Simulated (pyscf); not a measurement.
This saddle point was located with ωB97X-D3(BJ)/def2-SVP in PySCF.

```xyz
7

As    -1.3774    -0.8518    -1.7839
Si    -0.2153     0.4406    -0.3542
H     -0.7139    -1.0194     0.2771
H     -2.6395    -0.2935    -1.1293
H     -0.2646    -0.5835     1.0435
H     -0.7244     1.6243     0.3899
H      1.2691     0.4048    -0.3997
```
Charge 0, spin multiplicity 1.

Surface: singlet, charge 0. Lowest wavenumbers (cm⁻¹): 1348i, 289, 435, 467, 615.

Question: Name the species on either side of this saddle.

Answer: H₃Si–AsH₂ ⇌ H₂Si=AsH + hydrogen (H₂), an elimination read from left to right: As–H, H–Si broken and H–H formed. At ωB97M-D3(BJ)/def2-TZVP it lies +63.6 kcal/mol from the left side and +27.5 kcal/mol from the right (each side as separated species at their lowest minima found). At the saddle there is also a short H–Si contact that neither side keeps. This is the saddle that the search found; another between the same sides may lie lower. Elements up to Kr have no core potential and no relativistic terms here.
